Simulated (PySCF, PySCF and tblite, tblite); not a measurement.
**C4H8O: conformers and averaged spectra**

Aim: find the conformers of C4H8O (`OCC1CC1`), weigh them, and average their properties.

Computed with tblite 0.8.0 (tight binding) and PySCF 2.14.0 (DFT, with response routines of our own); each step states its level. Atoms count from 0 throughout.

## (1) The starting structure

13 atoms, charge 0, multiplicity 1; geometry from: MMFF94s geometry.

Bonds of the start (Å): C1–C2 1.47, C1–H6 1.09, C1–H7 1.11, C2–C3 1.51, C2–C4 1.52, C2–H8 1.09, C3–C4 1.50, C3–H10 1.10, C3–H9 1.08, C4–H11 1.08, C4–H12 1.09, O0–C1 1.42, O0–H5 0.98.

## (2) GFN2-xTB relaxation, conformer 1

Job settings and geometry (Å):

```
{"job": {"xc": "GFN2-xTB", "basis": "xTB", "kind": "relax"}, "charge": 0, "multiplicity": 1}
O      2.228800     0.364000     0.042200
C      1.181300    -0.595900    -0.063500
C      0.057100    -0.018200    -0.815100
C     -1.358200    -0.505100    -0.610700
C     -0.969700     0.861400    -0.125900
H      1.820200     1.157000     0.445000
H      1.583800    -1.473500    -0.578600
H      0.904100    -0.899600     0.962200
H      0.343600     0.238500    -1.830500
H     -2.010200    -0.590700    -1.463500
H     -1.535300    -1.276200     0.147500
H     -0.890000     1.023300     0.936900
H     -1.359900     1.715500    -0.673200
```

Started as:

```sh
$ OMP_NUM_THREADS=1 python ens_run.py task.json out
```

The driver reads the study from task.json and runs its stages one after another.

The log of the run:

```text
step      E/eV     max force
  0    -453.64178    1.652
  1    -453.68260    0.405
  2    -453.68858    0.238
  3    -453.69497    0.211
  4    -453.70066    0.176
  5    -453.70434    0.166
  6    -453.70717    0.117
  7    -453.70885    0.091
  8    -453.70987    0.083
  9    -453.71063    0.072
 10    -453.71123    0.066
 11    -453.71162    0.057
 12    -453.71186    0.039
 13    -453.71186    0.039
 14    -453.71196    0.031
 15    -453.71217    0.029
 16    -453.71224    0.033
 17    -453.71246    0.032
 18    -453.71259    0.030
 19    -453.71272    0.029
 20    -453.71284    0.035
 21    -453.71296    0.030
 22    -453.71304    0.023
 23    -453.71310    0.021
 24    -453.71315    0.021
 25    -453.71321    0.026
 26    -453.71325    0.020
 27    -453.71327    0.014
 28    -453.71330    0.012
 29    -453.71332    0.012
 30    -453.71333    0.012
 31    -453.71335    0.010
 32    -453.71336    0.011
 33    -453.71338    0.012
 34    -453.71340    0.017
 35    -453.71343    0.015
 36    -453.71346    0.016
 37    -453.71349    0.017
 38    -453.71352    0.019
 39    -453.71356    0.016
 40    -453.71359    0.018
 41    -453.71362    0.017
 42    -453.71365    0.016
 43    -453.71366    0.010
 44    -453.71367    0.007
 45    -453.71368    0.007
 46    -453.71369    0.009
 47    -453.71369    0.009
 48    -453.71370    0.007
 49    -453.71371    0.010
 50    -453.71372    0.010
 51    -453.71373    0.014
 52    -453.71375    0.016
 53    -453.71377    0.011
 54    -453.71378    0.011
 55    -453.71380    0.013
 56    -453.71382    0.016
 57    -453.71384    0.018
 58    -453.71387    0.014
 59    -453.71388    0.007
 60    -453.71389    0.006
 61    -453.71389    0.006
 62    -453.71390    0.005
 63    -453.71390    0.005
 64    -453.71390    0.004
 65    -453.71391    0.004
 66    -453.71391    0.004
```

Relaxing gained 0.072 eV and moved the atoms by 0.06 Å on average (rms).

GFN2-xTB relaxation, conformer 2:

Job settings and geometry (Å):

```
{"job": {"xc": "GFN2-xTB", "basis": "xTB", "kind": "relax"}, "charge": 0, "multiplicity": 1}
O      2.015300    -0.890900     0.313100
C      1.177600     0.252900     0.517200
C      0.038400     0.201400    -0.416800
C     -1.098700    -0.763800    -0.210400
C     -1.330900     0.698600     0.011300
H      2.223100    -0.909700    -0.634200
H      0.856900     0.240400     1.568100
H      1.786000     1.155800     0.370000
H      0.340600     0.394800    -1.440700
H     -1.542600    -1.241900    -1.069500
H     -1.064200    -1.412900     0.671600
H     -1.470000     1.048700     1.022200
H     -1.936000     1.227200    -0.719600
```

The log of the run:

```text
step      E/eV     max force
  0    -453.62386    1.486
  1    -453.66126    0.281
  2    -453.66674    0.227
  3    -453.67295    0.188
  4    -453.67800    0.201
  5    -453.68170    0.203
  6    -453.68435    0.122
  7    -453.68575    0.086
  8    -453.68656    0.075
  9    -453.68725    0.074
 10    -453.68789    0.074
 11    -453.68837    0.066
 12    -453.68868    0.049
 13    -453.68892    0.035
 14    -453.68892    0.035
 15    -453.68902    0.031
 16    -453.68925    0.030
 17    -453.68934    0.029
 18    -453.68956    0.033
 19    -453.68969    0.033
 20    -453.68981    0.034
 21    -453.68995    0.034
 22    -453.69013    0.035
 23    -453.69027    0.026
 24    -453.69036    0.025
 25    -453.69042    0.024
 26    -453.69049    0.024
 27    -453.69059    0.030
 28    -453.69068    0.027
 29    -453.69073    0.018
 30    -453.69076    0.016
 31    -453.69079    0.013
 32    -453.69082    0.018
 33    -453.69085    0.017
 34    -453.69089    0.025
 35    -453.69094    0.025
 36    -453.69099    0.020
 37    -453.69104    0.024
 38    -453.69108    0.020
 39    -453.69112    0.020
 40    -453.69117    0.014
 41    -453.69120    0.017
 42    -453.69123    0.016
 43    -453.69125    0.012
 44    -453.69127    0.012
 45    -453.69129    0.012
 46    -453.69131    0.009
 47    -453.69133    0.010
 48    -453.69134    0.012
 49    -453.69137    0.013
 50    -453.69139    0.017
 51    -453.69143    0.019
 52    -453.69148    0.020
 53    -453.69155    0.024
 54    -453.69162    0.026
 55    -453.69170    0.027
 56    -453.69177    0.023
 57    -453.69183    0.021
 58    -453.69189    0.023
 59    -453.69195    0.021
 60    -453.69198    0.014
 61    -453.69200    0.013
 62    -453.69202    0.012
 63    -453.69204    0.013
 64    -453.69205    0.011
 65    -453.69206    0.007
 66    -453.69206    0.005
 67    -453.69207    0.004
```

The energy fell by 0.068 eV, and the atoms moved 0.08 Å (root mean square).

**GFN2-xTB relaxation, conformer 3**

Job settings and geometry (Å):

```
{"job": {"xc": "GFN2-xTB", "basis": "xTB", "kind": "relax"}, "charge": 0, "multiplicity": 1}
O      1.627100     0.934000     0.478500
C      1.261300     0.109100    -0.625800
C     -0.167000    -0.294400    -0.579400
C     -0.874400    -0.723400     0.673300
C     -1.231700     0.584600     0.052900
H      1.495800     0.407500     1.282100
H      1.475300     0.662500    -1.539800
H      1.913700    -0.777700    -0.599400
H     -0.440900    -0.815000    -1.495300
H     -1.598600    -1.539400     0.611000
H     -0.348100    -0.709900     1.624700
H     -0.924300     1.494300     0.547200
H     -2.192500     0.668300    -0.447800
```

The log of the run:

```text
step      E/eV     max force
  0    -453.59128    1.339
  1    -453.62876    0.272
  2    -453.63454    0.280
  3    -453.64223    0.202
  4    -453.64630    0.193
  5    -453.64968    0.182
  6    -453.65198    0.139
  7    -453.65353    0.108
  8    -453.65424    0.057
  9    -453.65456    0.041
 10    -453.65473    0.037
 11    -453.65473    0.037
 12    -453.65479    0.025
 13    -453.65493    0.023
 14    -453.65499    0.025
 15    -453.65508    0.027
 16    -453.65515    0.028
 17    -453.65524    0.029
 18    -453.65531    0.024
 19    -453.65536    0.029
 20    -453.65542    0.027
 21    -453.65549    0.028
 22    -453.65557    0.027
 23    -453.65563    0.021
 24    -453.65566    0.014
 25    -453.65568    0.013
 26    -453.65570    0.013
 27    -453.65572    0.011
 28    -453.65573    0.008
 29    -453.65574    0.009
 30    -453.65574    0.007
 31    -453.65575    0.006
 32    -453.65575    0.006
 33    -453.65575    0.006
 34    -453.65576    0.004
 35    -453.65576    0.005
 36    -453.65576    0.004
 37    -453.65576    0.004
```

Relaxing gained 0.064 eV and moved the atoms by 0.04 Å on average (rms).

## (3) GFN2-xTB relaxation, conformer 4

Job settings and geometry (Å):

```
{"job": {"xc": "GFN2-xTB", "basis": "xTB", "kind": "relax"}, "charge": 0, "multiplicity": 1}
O      2.101300    -0.512800    -0.474700
C      1.144600     0.447100    -0.018700
C     -0.185000     0.065800    -0.531300
C     -1.037500    -0.951200     0.167300
C     -1.448100     0.486900     0.198300
H      2.948800    -0.255300    -0.106400
H      1.173500     0.456600     1.082000
H      1.444000     1.436300    -0.374000
H     -0.207500     0.066000    -1.617700
H     -1.613200    -1.648700    -0.430700
H     -0.657000    -1.396200     1.090000
H     -1.358500     1.026800     1.127000
H     -2.309800     0.779000    -0.396000
```

The log of the run:

```text
step      E/eV     max force
  0    -453.57754    1.249
  1    -453.60763    0.243
  2    -453.61084    0.196
  3    -453.61442    0.163
  4    -453.61706    0.126
  5    -453.61877    0.097
  6    -453.61974    0.061
  7    -453.62014    0.052
  8    -453.62038    0.039
  9    -453.62038    0.039
 10    -453.62050    0.033
 11    -453.62078    0.031
 12    -453.62089    0.035
 13    -453.62120    0.032
 14    -453.62135    0.035
 15    -453.62149    0.038
 16    -453.62162    0.033
 17    -453.62178    0.036
 18    -453.62189    0.026
 19    -453.62194    0.021
 20    -453.62198    0.020
 21    -453.62203    0.018
 22    -453.62208    0.017
 23    -453.62211    0.013
 24    -453.62214    0.015
 25    -453.62216    0.013
 26    -453.62220    0.019
 27    -453.62224    0.022
 28    -453.62227    0.017
 29    -453.62230    0.017
 30    -453.62234    0.018
 31    -453.62238    0.016
 32    -453.62243    0.021
 33    -453.62248    0.018
 34    -453.62253    0.020
 35    -453.62261    0.024
 36    -453.62273    0.030
 37    -453.62287    0.033
 38    -453.62296    0.022
 39    -453.62301    0.017
 40    -453.62304    0.017
 41    -453.62308    0.017
 42    -453.62313    0.021
 43    -453.62318    0.015
 44    -453.62321    0.012
 45    -453.62323    0.010
 46    -453.62325    0.010
 47    -453.62327    0.010
 48    -453.62328    0.012
 49    -453.62330    0.013
 50    -453.62333    0.018
 51    -453.62337    0.020
 52    -453.62341    0.017
 53    -453.62344    0.012
 54    -453.62345    0.010
 55    -453.62347    0.009
 56    -453.62347    0.007
 57    -453.62348    0.004
 58    -453.62348    0.004
```

Gain 0.046 eV; displacement 0.07 Å root mean square.

## (4) Shieldings, conformer 1: PBE0/pcSseg-1 in chloroform

Job settings and geometry (Å):

```
{"job": {"xc": "PBE0", "basis": "pcSseg-1", "solvent": "chloroform", "kind": "nmr", "pop": true}, "charge": 0, "multiplicity": 1}
O      2.269725     0.317119     0.052931
C      1.180680    -0.574591    -0.035918
C      0.029591     0.001150    -0.828982
C     -1.359198    -0.518010    -0.617386
C     -0.992156     0.851068    -0.132236
H      1.946678     1.156197     0.401042
H      1.577498    -1.466883    -0.528110
H      0.834015    -0.857172     0.969754
H      0.308922     0.287573    -1.835764
H     -2.010907    -0.605360    -1.472772
H     -1.501091    -1.295983     0.117365
H     -0.893072     0.997783     0.933652
H     -1.395074     1.707594    -0.650762
```

The log of the run:

```text
coarse grid: 10392 points
cycle   1  E = -232.0201061640  dE =  6.455e-01  |g| = 6.088e-01  |ddm| = 3.019e+00
cycle   2  E = -231.9772594703  dE =  4.285e-02  |g| = 7.979e-01  |ddm| = 1.015e+00
cycle   3  E = -232.0911556937  dE = -1.139e-01  |g| = 5.822e-02  |ddm| = 6.226e-01
cycle   4  E = -232.0916952267  dE = -5.395e-04  |g| = 2.780e-02  |ddm| = 6.067e-02
cycle   5  E = -232.0918751114  dE = -1.799e-04  |g| = 4.156e-03  |ddm| = 2.566e-02
cycle   6  E = -232.0918785982  dE = -3.487e-06  |g| = 1.136e-03  |ddm| = 3.976e-03
final grid: 99016 points
cycle   7  E = -232.1321593576  dE = -2.998e-05  |g| = 9.381e-03  |ddm| = 2.449e-02
cycle   8  E = -232.1321447881  dE =  1.457e-05  |g| = 1.285e-02  |ddm| = 1.638e-02
cycle   9  E = -232.1321781352  dE = -3.335e-05  |g| = 8.255e-04  |ddm| = 9.452e-03
cycle  10  E = -232.1321782695  dE = -1.343e-07  |g| = 1.564e-04  |ddm| = 6.824e-04
cycle  11  E = -232.1321782744  dE = -4.899e-09  |g| = 3.643e-05  |ddm| = 1.685e-04
cycle  12  E = -232.1321782746  dE = -2.497e-10  |g| = 1.295e-05  |ddm| = 3.585e-05
converged SCF energy = -232.1321782746

GIAO shielding tensors (ppm)
atom      isotropic    diamagn.    paramagn.     s11        s22        s33       span
  0 O      296.121     389.528     -93.407    258.818    298.698    330.847     72.029
  1 C      113.737     243.062    -129.325     83.369    110.624    147.217     63.848
  2 C      169.970     251.518     -81.548    134.190    159.937    215.783     81.593
  3 C      185.435     252.995     -67.560    159.852    179.234    217.219     57.367
  4 C      182.176     251.728     -69.552    149.835    177.158    219.534     69.698
  5 H       30.635      32.595      -1.960     21.481     29.774     40.651     19.170
  6 H       27.288      28.764      -1.476     22.025     28.089     31.749      9.723
  7 H       28.761      30.464      -1.703     23.153     30.282     32.848      9.696
  8 H       30.607      31.618      -1.011     24.531     27.914     39.375     14.844
  9 H       31.207      30.403       0.804     25.434     26.589     41.598     16.164
 10 H       31.618      31.449       0.170     25.648     28.478     40.729     15.081
 11 H       31.568      31.731      -0.164     26.388     27.925     40.390     14.002
 12 H       31.178      30.712       0.466     25.435     26.646     41.452     16.017
```

Run time: 19 s. Hardware: 1 thread of Intel Xeon Platinum 8259CL at 2.50GHz, shared host; peak memory 0.63 GiB.

In short: HOMO -7.67 eV, LUMO 1.75 eV; dipole 1.98 D.

Orbitals, density, ELF and potential are computed afterwards from the orbital file.

Frontier orbitals at PBE0/pcSseg-1, with the share of their density that lies nearest to each atom:

```
orbital  energy (eV)                                     lies on
   HOMO        -7.67                   O0 55 %; C2 11 %; H7 10 %
   LUMO         1.75  H5 33 %; H11 15 %; H7, H12 about 10 % each
```

ELF in a plane through or near 5 of the atoms.

Values, 10 rows by 14 columns:
```
0.00 0.00 0.00 0.00 0.00 0.00 0.00 0.00 0.00 0.00 0.00 0.00 0.00 0.00
0.00 0.00 0.00 0.00 0.00 0.00 0.00 0.00 0.00 0.01 0.00 0.00 0.00 0.00
0.00 0.00 0.00 0.04 0.28 0.00 0.01 0.05 0.62 0.97 0.62 0.00 0.00 0.00
0.00 0.00 0.03 0.46 0.95 0.37 0.08 0.46 0.90 1.00 0.85 0.02 0.00 0.00
0.00 0.04 0.60 0.77 0.68 0.18 0.43 0.92 0.39 0.57 0.11 0.01 0.00 0.00
0.00 0.03 0.58 0.79 0.75 0.27 0.93 0.21 0.69 0.58 0.82 0.33 0.00 0.00
0.00 0.00 0.01 0.04 0.91 0.95 0.39 0.60 0.70 0.81 0.98 0.85 0.01 0.00
0.00 0.00 0.00 0.52 1.00 0.99 0.10 0.06 0.15 0.13 0.26 0.06 0.00 0.00
0.00 0.00 0.00 0.00 0.14 0.19 0.00 0.00 0.00 0.00 0.00 0.00 0.00 0.00
0.00 0.00 0.00 0.00 0.00 0.00 0.00 0.00 0.00 0.00 0.00 0.00 0.00 0.00
```
The map spans 9.7 Å across and 8.4 Å up, centred on the molecule. Atoms in the plane (x, y in Å): O0 (-2.3, 0.4), C2 (0.1, -0.1), H5 (-2.0, 1.3), H6 (-1.6, -1.5), H12 (1.5, 1.6).

On the surface of density 0.002 e/bohr³ the electrostatic potential runs from -1.84 V near O0 to 1.91 V near H5.

## (5) Shieldings, conformer 2: PBE0/pcSseg-1 in chloroform

Job settings and geometry (Å):

```
{"job": {"xc": "PBE0", "basis": "pcSseg-1", "solvent": "chloroform", "kind": "nmr", "pop": false}, "charge": 0, "multiplicity": 1}
O      2.086960    -0.848840     0.307823
C      1.180460     0.212299     0.513426
C      0.009291     0.180722    -0.442139
C     -1.131507    -0.759129    -0.189415
C     -1.322457     0.714561    -0.008093
H      2.356211    -0.851142    -0.617278
H      0.833508     0.099353     1.542886
H      1.703325     1.178704     0.426852
H      0.292266     0.343868    -1.477172
H     -1.599502    -1.239979    -1.034770
H     -1.083855    -1.378721     0.692450
H     -1.409352     1.097691     0.997100
H     -1.919736     1.251100    -0.729398
```

The log of the run:

```text
coarse grid: 10392 points
cycle   1  E = -232.0174962549  dE =  6.467e-01  |g| = 6.130e-01  |ddm| = 3.020e+00
cycle   2  E = -231.9741481852  dE =  4.335e-02  |g| = 8.024e-01  |ddm| = 1.021e+00
cycle   3  E = -232.0896968938  dE = -1.155e-01  |g| = 5.642e-02  |ddm| = 6.244e-01
cycle   4  E = -232.0901913077  dE = -4.944e-04  |g| = 2.779e-02  |ddm| = 5.932e-02
cycle   5  E = -232.0903707752  dE = -1.795e-04  |g| = 3.965e-03  |ddm| = 2.577e-02
cycle   6  E = -232.0903739393  dE = -3.164e-06  |g| = 1.111e-03  |ddm| = 3.695e-03
final grid: 99016 points
cycle   7  E = -232.1308004935  dE = -2.939e-05  |g| = 9.652e-03  |ddm| = 2.587e-02
cycle   8  E = -232.1307856249  dE =  1.487e-05  |g| = 1.307e-02  |ddm| = 1.724e-02
cycle   9  E = -232.1308206542  dE = -3.503e-05  |g| = 8.570e-04  |ddm| = 9.819e-03
cycle  10  E = -232.1308207976  dE = -1.434e-07  |g| = 1.560e-04  |ddm| = 6.878e-04
cycle  11  E = -232.1308208023  dE = -4.714e-09  |g| = 3.629e-05  |ddm| = 1.602e-04
cycle  12  E = -232.1308208026  dE = -2.503e-10  |g| = 1.287e-05  |ddm| = 3.390e-05
converged SCF energy = -232.1308208026

GIAO shielding tensors (ppm)
atom      isotropic    diamagn.    paramagn.     s11        s22        s33       span
  0 O      299.494     389.147     -89.653    253.072    304.918    340.491     87.419
  1 C      114.124     241.810    -127.686     84.091    109.652    148.629     64.538
  2 C      169.517     251.014     -81.497    134.671    158.559    215.321     80.650
  3 C      181.626     251.891     -70.265    150.058    177.203    217.618     67.560
  4 C      183.887     252.599     -68.712    157.726    178.168    215.766     58.040
  5 H       30.997      31.687      -0.690     22.612     28.309     42.070     19.458
  6 H       28.989      29.735      -0.746     23.843     30.403     32.721      8.878
  7 H       26.997      29.081      -2.083     21.085     28.073     31.834     10.748
  8 H       30.794      32.226      -1.432     24.582     28.447     39.352     14.770
  9 H       31.143      30.772       0.372     25.500     26.638     41.292     15.792
 10 H       31.329      31.243       0.087     26.047     27.836     40.105     14.058
 11 H       31.559      31.256       0.302     25.613     28.514     40.549     14.936
 12 H       31.196      30.623       0.573     25.447     26.671     41.471     16.024
```

Run time: 12 s. Hardware: 1 thread of Intel Xeon Platinum 8259CL at 2.50GHz, shared host; peak memory 0.67 GiB.

Key values: HOMO -7.66 eV, LUMO 1.64 eV; dipole 1.98 D.

## (6) Shieldings, conformer 3: PBE0/pcSseg-1 in chloroform

Job settings and geometry (Å):

```
{"job": {"xc": "PBE0", "basis": "pcSseg-1", "solvent": "chloroform", "kind": "nmr", "pop": false}, "charge": 0, "multiplicity": 1}
O      1.643866     0.923934     0.482051
C      1.266569     0.107937    -0.596886
C     -0.195104    -0.307115    -0.590060
C     -0.876318    -0.731523     0.676618
C     -1.226989     0.578574     0.036269
H      1.461816     0.452534     1.302610
H      1.469309     0.701992    -1.492816
H      1.897885    -0.795065    -0.635481
H     -0.469219    -0.835638    -1.494810
H     -1.590828    -1.539008     0.623712
H     -0.321753    -0.718373     1.604226
H     -0.876499     1.482078     0.511948
H     -2.187122     0.680161    -0.445108
```

The log of the run:

```text
coarse grid: 10392 points
cycle   1  E = -232.0175579071  dE =  6.526e-01  |g| = 6.059e-01  |ddm| = 3.021e+00
cycle   2  E = -231.9709366424  dE =  4.662e-02  |g| = 8.055e-01  |ddm| = 1.034e+00
cycle   3  E = -232.0885720818  dE = -1.176e-01  |g| = 5.851e-02  |ddm| = 6.465e-01
cycle   4  E = -232.0891169799  dE = -5.449e-04  |g| = 2.666e-02  |ddm| = 5.827e-02
cycle   5  E = -232.0892800850  dE = -1.631e-04  |g| = 5.066e-03  |ddm| = 2.523e-02
cycle   6  E = -232.0892855182  dE = -5.433e-06  |g| = 8.762e-04  |ddm| = 5.074e-03
final grid: 99016 points
cycle   7  E = -232.1302412861  dE = -3.519e-05  |g| = 9.230e-03  |ddm| = 2.621e-02
cycle   8  E = -232.1302288457  dE =  1.244e-05  |g| = 1.227e-02  |ddm| = 1.609e-02
cycle   9  E = -232.1302599745  dE = -3.113e-05  |g| = 8.886e-04  |ddm| = 8.990e-03
cycle  10  E = -232.1302601245  dE = -1.501e-07  |g| = 1.886e-04  |ddm| = 7.552e-04
cycle  11  E = -232.1302601314  dE = -6.876e-09  |g| = 3.971e-05  |ddm| = 2.007e-04
cycle  12  E = -232.1302601317  dE = -2.951e-10  |g| = 1.392e-05  |ddm| = 3.878e-05
converged SCF energy = -232.1302601317

GIAO shielding tensors (ppm)
atom      isotropic    diamagn.    paramagn.     s11        s22        s33       span
  0 O      330.719     390.611     -59.892    297.336    320.306    374.515     77.179
  1 C      123.197     240.173    -116.976     98.286    114.203    157.102     58.816
  2 C      172.483     251.990     -79.507    141.576    157.439    218.434     76.858
  3 C      187.210     252.409     -65.199    164.280    182.996    214.355     50.075
  4 C      186.667     252.101     -65.434    162.745    182.926    214.329     51.584
  5 H       31.391      32.642      -1.252     20.804     30.730     42.639     21.835
  6 H       27.621      28.354      -0.733     22.735     27.059     33.069     10.334
  7 H       27.395      28.630      -1.235     22.071     26.908     33.207     11.135
  8 H       30.824      31.758      -0.934     24.154     27.614     40.702     16.549
  9 H       31.268      30.789       0.479     25.198     26.724     41.883     16.685
 10 H       31.607      32.179      -0.572     25.337     29.648     39.835     14.499
 11 H       31.072      31.427      -0.355     24.643     29.366     39.208     14.565
 12 H       31.304      30.680       0.624     25.353     26.616     41.942     16.589
```

Wall time 11 s (1 thread of Intel Xeon Platinum 8259CL at 2.50GHz, shared host); peak memory 0.64 GiB.

This run: HOMO -7.68 eV, LUMO 1.51 eV; dipole 1.87 D.

[end of part 1 of 4]
